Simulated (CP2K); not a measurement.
# SiH2O2 (SMILES O[Si]O) at PBE/TZV2P-MOLOPT-PBE-GTH (core potential)

Aim: the vertical ionisation energy of SiH2O2 at PBE/TZV2P-MOLOPT-PBE-GTH (core potential), from 2 runs. 

Program for the calculation: CP2K 2026.2.

1 further run of the same task is left out (set aside as unsound or not needed).

### 1 The structure to begin with

SiH2O2: 5 atoms, total charge 0, spin state singlet. SMILES: `O[Si]O`. Geometry: relaxed at PBE0-D4/def2-TZVP. This is one conformer, not always the lowest.

Bond lengths: O1–Si2 1.642 Å, Si2–O3 1.663 Å, O1–H4 0.964 Å, O3–H5 0.960 Å. Angles: O1–Si2–O3 99.4°, Si2–O1–H4 117.5°, Si2–O3–H5 116.1°.

### 2 A single-point energy at PBE/TZV2P-MOLOPT-PBE-GTH (core potential)

Contents of gas.inp:

```
&GLOBAL
  PROJECT_NAME gas
  RUN_TYPE ENERGY
  PRINT_LEVEL MEDIUM
&END GLOBAL

&FORCE_EVAL
  METHOD QS
  &DFT
    BASIS_SET_FILE_NAME BASIS_MOLOPT_UZH
    POTENTIAL_FILE_NAME POTENTIAL_UZH
    CHARGE 0
    MULTIPLICITY 1
    &QS
      METHOD GPW
      EPS_DEFAULT 1.0E-10
    &END QS
    ! real-space grids
    &MGRID
      CUTOFF 400
      REL_CUTOFF 50
      NGRIDS 4
    &END MGRID
    ! cluster boundary conditions
    &POISSON
      PERIODIC NONE
      POISSON_SOLVER MULTIPOLE
    &END POISSON
    &SCF
      SCF_GUESS ATOMIC
      EPS_SCF 1.0E-06
      MAX_SCF 150
      ADDED_MOS 3
      &DIAGONALIZATION
        ALGORITHM STANDARD
      &END DIAGONALIZATION
      &MIXING
        METHOD BROYDEN_MIXING
        ALPHA 0.4
        NBUFFER 8
      &END MIXING
    &END SCF
    &XC
      &XC_FUNCTIONAL PBE
      &END XC_FUNCTIONAL
    &END XC
    ! extra output
    &PRINT
      &MOMENTS
        PERIODIC F
        REFERENCE COM
        MAX_MOMENT 1
      &END MOMENTS
      &MO ON
        ENERGIES T
        OCCUPATION_NUMBERS T
        NDIGITS 6
        &EACH
          QS_SCF 0
        &END EACH
        ADD_LAST NUMERIC
      &END MO
      &HIRSHFELD OFF
      &END HIRSHFELD
    &END PRINT
  &END DFT
  &SUBSYS
    ! vacuum box
    &CELL
      ABC [angstrom] 10.3 8.4 8.4
      PERIODIC NONE
    &END CELL
    &COORD
      O     -1.443200    -0.105600    -0.275000
      Si    -0.212000    -0.791300     0.567700
      O      1.036000     0.187500     0.068600
      H     -1.231900     0.648900    -0.836100
      H      1.901100    -0.013100     0.433400
    &END COORD
    &TOPOLOGY
      &CENTER_COORDINATES
      &END CENTER_COORDINATES
    &END TOPOLOGY
    &KIND O
      BASIS_SET TZV2P-MOLOPT-PBE-GTH-q6
      POTENTIAL GTH-PBE-q6
    &END KIND
    &KIND Si
      BASIS_SET TZV2P-MOLOPT-PBE-GTH-q4
      POTENTIAL GTH-PBE-q4
    &END KIND
    &KIND H
      BASIS_SET TZV2P-MOLOPT-PBE-GTH-q1
      POTENTIAL GTH-PBE-q1
    &END KIND
  &END SUBSYS
&END FORCE_EVAL
```

On the command line:

```console
$ OMP_NUM_THREADS=1 cp2k.psmp -i gas.inp > gas.out 2>&1
```

Standard output:

```text
CP2K| version string:                                       CP2K version 2026.2
[...]
 GLOBAL| Method name                                                        CP2K
[...]
 GLOBAL| Run type                                                         ENERGY
[...]
 DFT| Spin restricted Kohn-Sham (RKS) calculation                            RKS
 DFT| Multiplicity                                                             1
[...]
 DFT| Charge                                                                   0
[...]
 FUNCTIONAL| PBE:
 QS| Method:                                                                 GPW
[...]
 QS| Density cutoff [a.u.]:                                                200.0
[...]
 QS| Relative density cutoff [a.u.]:                                        25.0
[...]
                             - Atoms:                                          5
[...]
                             - Spherical basis functions:                    115
[...]
 Number of electrons:                                                         18
[...]
     1 NoMix/Diag. 0.40E+00    0.8     0.73806898       -36.9936325192 -3.70E+01
[...]
    18 Broy./Diag. 0.40E+00    1.0     0.00000039       -37.2158526307 -7.99E-07
  *** SCF run converged in    18 steps ***
[...]
  Overlap energy of the core charge distribution:               0.00000006845969
  Self energy of the core charge distribution:                -96.15433875571006
  Core Hamiltonian energy:                                     27.02656872633187
  Hartree energy:                                              40.84159339781589
  Exchange-correlation energy:                                 -8.92967606756875
  Total energy:                                               -37.21585263067136
[...]
                     Mulliken Population Analysis
 #  Atom  Element  Kind  Atomic population                           Net charge
       1     O        1          6.372751                             -0.372751
       2     Si       2          3.508951                              0.491049
       3     O        1          6.383614                             -0.383614
       4     H        3          0.863022                              0.136978
       5     H        3          0.871661                              0.128339
 # Total charge                             18.000000                  0.000000
[...]
  Dipole moment [Debye]
    X=  0.1679414E+01 Y=  0.7416738E+00 Z= -0.2084974E+00  Total=      1.8476961
 ENERGY| Total FORCE_EVAL ( QS ) energy [hartree]            -37.215852630671357
[...]
```

Run time: 18 s. Hardware: 1 thread of Arm Neoverse V2, shared host; peak memory 1.1 GiB.

### 3 The doublet cation

Contents of mol.inp:

```
&GLOBAL
  PROJECT mol
  RUN_TYPE ENERGY
  PRINT_LEVEL MEDIUM
&END GLOBAL

&FORCE_EVAL
  METHOD Quickstep
  &DFT
    BASIS_SET_FILE_NAME BASIS_MOLOPT_UZH
    POTENTIAL_FILE_NAME POTENTIAL_UZH
    CHARGE 1
    MULTIPLICITY 2
    UNRESTRICTED_KOHN_SHAM T
    &QS
      METHOD GPW
      EPS_DEFAULT 1.0E-10
    &END QS
    &MGRID
      CUTOFF 400
      REL_CUTOFF 50
      NGRIDS 4
    &END MGRID
    &POISSON
      PERIODIC NONE
      POISSON_SOLVER MULTIPOLE
    &END POISSON
    &SCF
      SCF_GUESS ATOMIC
      EPS_SCF 1.0E-06
      MAX_SCF 40
      &OT
        MINIMIZER DIIS
        PRECONDITIONER FULL_ALL
      &END OT
      &OUTER_SCF
        EPS_SCF 1.0E-06
        MAX_SCF 6
      &END OUTER_SCF
    &END SCF
    &XC
      &XC_FUNCTIONAL PBE
      &END XC_FUNCTIONAL
    &END XC
    &PRINT
      &MOMENTS
        PERIODIC F
        REFERENCE COM
        MAX_MOMENT 1
      &END MOMENTS
      &MO_CUBES
        NLUMO 3
        NHOMO -1
        WRITE_CUBE F
      &END MO_CUBES
      &HIRSHFELD OFF
      &END HIRSHFELD
    &END PRINT
  &END DFT
  &SUBSYS
    &CELL
      ABC 10.3 8.4 8.4
      PERIODIC NONE
    &END CELL
    &COORD
      O      3.477850     4.165600     4.059200
      Si     4.709050     3.479900     4.901900
      O      5.957050     4.458700     4.402800
      H      3.689150     4.920100     3.498100
      H      6.822150     4.258100     4.767600
    &END COORD
    &KIND O
      BASIS_SET TZV2P-MOLOPT-PBE-GTH-q6
      POTENTIAL GTH-PBE-q6
    &END KIND
    &KIND Si
      BASIS_SET TZV2P-MOLOPT-PBE-GTH-q4
      POTENTIAL GTH-PBE-q4
    &END KIND
    &KIND H
      BASIS_SET TZV2P-MOLOPT-PBE-GTH-q1
      POTENTIAL GTH-PBE-q1
    &END KIND
  &END SUBSYS
&END FORCE_EVAL
```

On the command line:

```console
$ OMP_NUM_THREADS=1 cp2k.psmp mol.inp > mol.out
```

Standard output (excerpt; [...] marks lines left out):

```text
CP2K| version string:                                       CP2K version 2026.2
[...]
 GLOBAL| Method name                                                        CP2K
[...]
 GLOBAL| Run type                                                         ENERGY
[...]
 DFT| Spin unrestricted (spin-polarized) Kohn-Sham calculation               UKS
 DFT| Multiplicity                                                             2
[...]
 DFT| Charge                                                                   1
[...]
 FUNCTIONAL| PBE:
 QS| Method:                                                                 GPW
[...]
 QS| Density cutoff [a.u.]:                                                200.0
[...]
 QS| Relative density cutoff [a.u.]:                                        25.0
[...]
                             - Atoms:                                          5
[...]
                             - Spherical basis functions:                    115
[...]
 Number of electrons:                                                          9
[...]
     1 OT DIIS     0.15E+00    1.3     0.10217719       -34.5276934785 -3.45E+01
[...]
     3 OT DIIS     0.15E+00    1.4     0.00000058       -36.8704476377 -3.02E-09
  *** SCF run converged in     3 steps ***
[...]
  Overlap energy of the core charge distribution:               0.00000006845969
  Self energy of the core charge distribution:                -96.15433875571006
  Core Hamiltonian energy:                                     26.65976386477984
  Hartree energy:                                              41.27416112337916
  Exchange-correlation energy:                                 -8.65003393863984
  Total energy:                                               -36.87044763773120
[...]
                     Mulliken Population Analysis
 #  Atom  Element  Kind  Atomic population (alpha,beta) Net charge  Spin moment
       1     O        1         3.142364     3.098416    -0.240780     0.043948
       2     Si       2         1.839803     1.088245     1.071951     0.751558
       3     O        1         3.197198     3.008371    -0.205570     0.188827
       4     H        3         0.407833     0.387957     0.204209     0.019876
[...]
  Dipole moment [Debye]
    X=  0.1989246E+01 Y= -0.1337500E+01 Z=  0.1546391E+01  Total=      2.8526008
[...]
 HOMO - LUMO gap [eV] :    2.144654
 ENERGY| Total FORCE_EVAL ( QS ) energy [hartree]            -36.870447637731203
[...]
```

Run time: 64 s. Hardware: 1 thread of Arm Neoverse V2, shared host; peak memory 0.8 GiB.

### 4 What came out

At PBE/TZV2P-MOLOPT-PBE-GTH (core potential):

| quantity | value |
| --- | --- |
| singlet SiH2O2: total energy | -37.21585 Eh |
| singlet SiH2O2: dipole moment | 1.85 D |
| singlet SiH2O2: HOMO energy | -6.04 eV |
| singlet SiH2O2: LUMO energy | -1.94 eV |
| singlet SiH2O2: HOMO–LUMO gap | 4.10 eV |
| doublet cation: total energy | -36.87045 Eh |
| doublet cation: HOMO energy (highest over α and β) | -14.61 eV |
| doublet cation: LUMO energy (lowest over α and β) | -12.51 eV |
| doublet cation: ⟨S²⟩ | 0.755 |
| vertical ionisation energy (to the doublet cation) | 9.399 eV |

In words: Removing an electron at fixed nuclei costs 9.40 eV (907 kJ/mol). The negative HOMO energy of the first species, 6.04 eV, lies 3.36 eV below that difference.
